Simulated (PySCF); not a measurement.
# Ways to converge the SCF of NaF

Aim: find out which solver settings change the answer for NaF.

Computed with PySCF 2.14.0. Level: each script names its method and basis.

4 further runs of the same task are left out: 4 that didn't finish.

### Step 1. The system as given

NaF: 2 atoms, charge 0, spin multiplicity 1.

Bond lengths: Na1–F2 2.037 Å.

### Step 2. The run that the others are compared with

File input.py:

```python
from pyscf import gto, dft

mol = gto.M(
    atom='Na 0 0 0; F 0 0 2.037',
    basis='minao',
    charge=0,
    spin=0,
    symmetry=True,
    verbose=3,
)
mf = dft.RKS(mol, xc='x3lyp')
mf.kernel()
g = mf.nuc_grad_method()
g.grid_response = True
g.kernel()
mf.dip_moment()
print('orbital energies (hartree):', mf.mo_energy[..., max(0, mol.nelec[1]-3):mol.nelec[0]+3].round(4))
```

Started as:

```sh
> OMP_NUM_THREADS=1 python input.py
```

The log of this run is left out.

Base result: E(SCF) = -262.064279 Eh, μ = 5.73 D, gradient on the second atom -0.0057 Eh/bohr.

The bond length is a typed value, not an optimised one.

### Step 3. Level shift 0.5 hartree

Run 1 changes level shift: none → 0.5 hartree.

Edit input.py of step 2 so:

```diff
@@ -11,2 +11,3 @@
 mf = dft.RKS(mol, xc='x3lyp')
+mf.level_shift = 0.5
 mf.kernel()
```

Started as:

```sh
> OMP_NUM_THREADS=1 python input.py
```

The program printed:

```text
converged SCF energy = -262.064279031597
--------------- SymAdaptedRKS gradients ---------------
         x                y                z
0 Na     0.0000000000     0.0000000000     0.0056985709
1 F     0.0000000000     0.0000000000    -0.0056985709
----------------------------------------------
Dipole moment(X, Y, Z, Debye):  0.00000,  0.00000, -5.72459
orbital energies (hartree): [-0.1512 -0.14   -0.14   -0.036 ]
```

It took 2.6 s on 1 thread of Arm Neoverse V2, shared host.

Outcome: E(SCF) = -262.064279 Eh (no change), μ = 5.72 D, gradient on the second atom -0.0057 Eh/bohr.

### Step 4. Damping 0.5

Run 2 changes damping: none → 0.5.

Edit input.py of step 2 so:

```diff
@@ -11,2 +11,4 @@
 mf = dft.RKS(mol, xc='x3lyp')
+mf.damp = 0.5
+mf.diis_start_cycle = 8
 mf.kernel()
```

Started as:

```sh
> OMP_NUM_THREADS=1 python input.py
```

The program printed:

```text
converged SCF energy = -262.064279038943
--------------- SymAdaptedRKS gradients ---------------
         x                y                z
0 Na     0.0000000000     0.0000000000     0.0056844149
1 F     0.0000000000     0.0000000000    -0.0056844149
----------------------------------------------
Dipole moment(X, Y, Z, Debye):  0.00000,  0.00000, -5.72608
orbital energies (hartree): [-0.1512 -0.14   -0.14   -0.036 ]
```

It took 2.3 s on 1 thread of Arm Neoverse V2, shared host.

This run: E(SCF) = -262.064279 Eh (no change), μ = 5.73 D, gradient on the second atom -0.0057 Eh/bohr.

The script also starts DIIS later, which adds to the count of cycles.

### Step 5. Side by side

```csv
run,E(SCF) (hartree),from base (eV),gap (eV),SCF dipole (D)
base,-262.064279,0,2.83,5.73
level shift 0.5 hartree,-262.064279,0.0000,2.83,5.72
damping 0.5,-262.064279,0.0000,2.83,5.73
```

Wall time on 1 thread of Arm Neoverse V2, shared host, start-up included: base 1.4 s; level shift 0.5 hartree 2.6 s; damping 0.5 2.3 s.

**Reading.** The SCF energy stays the same, to the digits that matter, with level shift 0.5 hartree or damping 0.5.
